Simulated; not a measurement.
## Reading a saddle point

A first-order saddle point of BSiH6F, singlet, PBE0-D4/def2-TZVP, with one imaginary mode of 1019i cm⁻¹:

```
9
angstrom
B -0.1330 -0.2501 -1.0296
F -1.4803 -1.1755 -0.7751
H 0.7406 -0.9712 -1.4022
H -0.4621 0.7094 -1.6565
H -0.9846 -0.6915 0.0783
Si 0.3992 0.4229 0.9131
H 0.8796 -0.5872 1.8929
H -0.5220 1.3645 1.6030
H 1.5624 1.1786 0.3761
```

Basis: def2-TZVPP and def2-QZVPP; cores frozen in the correlated methods. Extrapolation: Hartree–Fock as exp(−7.88 √X), correlation as X^−2.97.

**Question.** Which contacts change along the imaginary mode, and what lies on either side? (Judge from chemistry; the calculation decides.)

**Answer.** The calculation gives: The step is BH₂F ([BH2][F]) + SiH₄ → BSiH₅ ([BH2][SiH3]) + HF, with the molecules in contact on both sides. Shortening one way: B1–Si6, F2–H5; lengthening the same way: B1–F2, H5–Si6.
| pair | one side (Å) | saddle (Å) | other side (Å) |
| --- | --- | --- | --- |
| B1–Si6 | 3.45 | 2.12 | 2.02 |
| F2–H5 | 2.81 | 1.10 | 0.94 |
| B1–F2 | 1.32 | 1.65 | 1.94 |
| H5–Si6 | 1.49 | 1.96 | 2.43 |

**Question.** Which side is lower, and how far does the saddle lie above each? (To be estimated.)

**Answer.** Computed: The side with B1–F2, H5–Si6 short is lower by 1.603 eV; the saddle lies 2.292 eV above it and 0.689 eV above the other (CCSD(T) at an estimated basis limit (MP2 extrapolated from triple and quadruple zeta, plus CCSD(T) − MP2 in triple zeta); electronic energies).

T1 diagnostic: at most 0.014. The start structure is not quite a true minimum (one mode of 46i cm⁻¹).

Labels in which every atom is bracketed show which atoms are joined, not bond orders.

For scale, one of the runs: CCSD(T)/def2-TZVPP, 188 basis functions, launched by `dft run in.yaml --threads 2 --pin off --events-out ev --progress --plain --max-ram 4352MiB`. The run took 46 s on 2 CPU threads of an Arm Neoverse V1 (shared host), with 2 GiB of host memory at its peak.
